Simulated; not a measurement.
Species: SiH₄, charge -1, doublet. SiH4- (parent SMILES [SiH4], doublet).
B3LYP-D3(BJ)/def2-TZVP minimum from the program:
```xyz
5

Si     0.0439    -0.0677    -0.0187
H     -0.1572     1.1785    -0.8639
H     -0.7457     0.2136     1.2483
H      1.4577     0.4446     0.6093
H     -1.1695    -0.8889    -0.7319
```
Charge -1, spin multiplicity 2. Silane has a negative electron affinity: this distorted anion lies above neutral SiH₄ at its own minimum plus a free electron, so it is at best metastable.

Total energies in aug-cc-pV(T+d)Z, 9 correlated electrons, 5 frozen orbitals. UHF or UKS for unpaired electrons; spin-orbit terms are left out. Correlated methods leave the cores frozen. No relativity. The spin of H4Si- (parent SMILES [SiH4], doublet) was assumed, and the state is the lowest solution found for it.

```tsv
method	program	energy (Eh)	minus CCSDT(Q) (mEh)
HF	unnamed code	-291.18295	205.61
MP2	unnamed code	-291.34849	40.08
CCSD	unnamed code	-291.38063	7.94
CCSD(T)	unnamed code	-291.38714	1.42
CCSDT(Q)	unnamed code	-291.38856	0.00
```

Rough core times of the program's runs on a shared machine: CCSD(T) 50 s, CCSDT(Q) 70 min.
